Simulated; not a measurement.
C4H9Cl can be A, `CC(C)CCl`, or B, `CCC(C)Cl`.

Calculated with an electronic-structure code (gas phase, PBE0-D4/def2-TZVP geometries, no zero-point term in ΔE). CCSD(T)/CBS adds triple-zeta CCSD(T) − MP2 to the extrapolated MP2 energy (def2 sets, frozen cores). DFT in def2-TZVPP. B3LYP here is the variant with VWN-RPA as its local correlation; programs differ in this. Each species was taken in one conformer, which may not be the lowest.

A:

Z-matrix (Å, degrees):
```
C
C 1 1.524
H 1 1.092 2 110.6
H 1 1.094 2 110.9 3 -119.2
H 1 1.093 2 111.7 3 120.2
C 2 1.519 1 111.3 3 57.7
C 2 1.517 1 108.6 3 -178.5
H 2 1.096 1 108.6 3 -62.0
H 6 1.092 2 110.7 1 -59.6
H 6 1.091 2 111.4 1 180.0
H 6 1.095 2 110.6 1 59.8
Cl 7 1.787 2 112.9 1 173.0
H 7 1.090 2 111.2 1 53.8
H 7 1.092 2 111.1 1 -67.5
```

B:

Z-matrix (Å, degrees):
```
C
C 1 1.517
H 1 1.094 2 111.1
H 1 1.092 2 110.9 3 119.8
H 1 1.091 2 111.1 3 -120.0
C 2 1.515 1 114.5 3 58.3
H 2 1.097 1 109.7 3 -61.6
H 2 1.095 1 110.5 3 -178.8
Cl 6 1.805 2 110.0 1 63.0
C 6 1.510 2 113.1 1 -175.0
H 6 1.092 2 109.9 1 -51.2
H 10 1.094 6 109.6 2 60.6
H 10 1.092 6 110.6 2 -58.8
H 10 1.090 6 111.3 2 -179.4
```

**Question.** Which isomer does CCSD(T)/CBS put lower? Give the gap. (Best estimate.)

**Answer.** The calculation gave: B, by 1.5 kcal/mol.

**Question.** Give E(B) − E(A) in kcal/mol with PBE0-D4, PBE-D4, BLYP-D4, HF/def2-TZVPP, B3LYP-D4, CCSD(T)/def2-TZVPP, LDA (SPW92). (Estimate.)

**Answer.** The program gave: PBE0-D4 -1.6, PBE-D4 -1.7, BLYP-D4 -1.8, HF/def2-TZVPP -1.6, B3LYP-D4 -1.7, CCSD(T)/def2-TZVPP -1.3, LDA (SPW92) -1.8. None reverses the order clearly.

**Question.** Does the order hold for the free energy at 298.15 K (harmonic terms from PBE0-D4)? (Estimate.)

**Answer.** Computed: Yes: G(B) − G(A) = -1.5 kcal/mol, for one conformer each.

Largest T1 diagnostic: 0.009.

Leaving LDA and LC-ωPBE aside and taking each functional with its dispersion term where it has one, the values, not all of them listed here, spread over 0.3 kcal/mol, from B97M-V to PBE-QIDH.

Wall-clock times of runs on species here (14 atoms): BLYP-D4/def2-TZVPP single point (2 runs), 2.2 to 3.2 s each; PBE0-D4/def2-TZVPP single point (2 runs), 3.1 to 4.6 s each; PBE-D4/def2-TZVPP single point (2 runs), 3.3 to 4.5 s each; B97M-V/def2-TZVPP single point (2 runs), 9.5 to 10 s each; PBE0-D4/def2-TZVP relaxation (2 runs), 25 to 30 s each; CCSD(T)/def2-TZVPP single point (2 runs), 4.3 min each. They ran on 4 threads of Arm Neoverse V2 or Intel Xeon at 2.7 GHz. The hosts were shared, so the times are rough. The program was a development build.
